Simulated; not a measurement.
A run for the program: U-CCSD(T)/cc-pVDZ on C2H6 (SMILES CC), a point of a bond scan (R = 4.884 Å).

Input:
```yaml
crystal:
  periodic: [false, false, false]
  atoms:
    - {symbol: C, position_ang: [-0.75865626, 0.08123672, -0.01306026]}
    - {symbol: C, position_ang: [4.09674380, -0.43867829, 0.07052540]}
    - {symbol: H, position_ang: [-1.21870224, -0.60097645, -0.73077537]}
    - {symbol: H, position_ang: [-1.04441455, 1.09685832, -0.29417772]}
    - {symbol: H, position_ang: [-1.19697452, -0.12537619, 0.96538764]}
    - {symbol: H, position_ang: [4.38250209, -1.45429989, 0.35164286]}
    - {symbol: H, position_ang: [4.55678978, 0.24353488, 0.78824051]}
    - {symbol: H, position_ang: [4.53506206, -0.23206538, -0.90792250]}
basis:
  gaussian:
    orbitals: cc-pVDZ
correlation: {method: ccsd_t, electrons: outside_noble_gas}
scf: {omitted_lower_state_checks: [cluster_reference]}
magnetization: {spin_polarized: true, initial_magnetization: 0}
```

The log:

```
WARN dft: RAYON_NUM_THREADS=1 ignored (pool sized by the plan → 1); use --threads N
Functional definition: HF
these checks for a lower state are left out or cut short: cluster_reference
integrals: 0.04 GiB planned
524 factors; integrals over basis functions are off by at most 1.0e-3 eV
mean field: 0.11 GiB planned
mean field evaluation 1: about -2145.5340 eV, gradient 1.3e1 eV
mean field evaluation 2: about -2145.5873 eV, gradient 1.3e1 eV
mean field evaluation 4: about -2146.7630 eV, gradient 1.2e0 eV
mean field evaluation 8: about -2146.7761 eV, gradient 4.0e-4 eV
mean field evaluation 16: about -2152.4455 eV, gradient 2.0e-1 eV
mean field evaluation 32: about -2152.4459 eV, gradient 1.1e-6 eV
mean field evaluation 64: about -2152.2995 eV, gradient 2.9e0 eV
mean field -2152.44593721 eV, -79.1009292121 hartree, gradient 1.9e-6 eV, S^2 1.014732; 11 other end points of the search recorded, 0 dependent functions left out
2 core orbitals not correlated
reference -2152.44593721 eV, -79.1009292121 hartree; 7, 7 occupied and 49, 49 virtual orbitals, 524 factors
second order -6.91460124 eV of doubles, -0.00000000 eV of singles
coupled cluster: 0.16 GiB planned
cycle   1  -7.84189819 eV  change   -9.3e-1 eV  update   5.5e-2
cycle   2  -8.12454674 eV  change   -2.8e-1 eV  update   2.0e-2
cycle   3  -8.14639810 eV  change   -2.2e-2 eV  update   6.3e-3
cycle   4  -8.14809027 eV  change   -1.7e-3 eV  update   2.4e-3
cycle   5  -8.14845561 eV  change   -3.7e-4 eV  update   8.1e-4
cycle   6  -8.14858310 eV  change   -1.3e-4 eV  update   2.6e-4
cycle   7  -8.14863141 eV  change   -4.8e-5 eV  update   9.7e-5
cycle   8  -8.14862419 eV  change    7.2e-6 eV  update   3.3e-5
cycle   9  -8.14862689 eV  change   -2.7e-6 eV  update   1.5e-5
coupled cluster: 0.16 GiB planned
perturbative correction -0.14839925 eV, -0.0054535720 hartree
Total energy: -2160.74296335 eV, -79.4058392990 hartree
Checks for a lower state left out: cluster_reference
```

The calculation finished and met its thresholds. Its determinant has ⟨S²⟩ = 1.01, a mixture of spin states.

Cost: roughly 3 core-seconds.
